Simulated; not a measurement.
# Volume per atom (Å³) in related cells

A. Sc (hcp, P6₃/mmc)
B. Y (hcp, P6₃/mmc)
C. La (hypothetical simple hcp cell, P6₃/mmc; real La is double hcp at room temperature)
D. Lu (hcp, P6₃/mmc)

Plane-wave PAW calculations with the program, its PAW set soft_1. Each column's cells are at rest at that level. Cells are local rest points, mostly with their start's symmetry.

| system | PBE | r2SCAN (own geometry) |
|---|---|---|
| A | 24.71 | 25.03 |
| B | 32.93 | 33.57 |
| C | 37.81 | 38.14 |
| D | 29.19 | 29.09 |

With PBE the value is lowest for A and highest for C. With r2SCAN (own geometry) the value is lowest for A and highest for C.
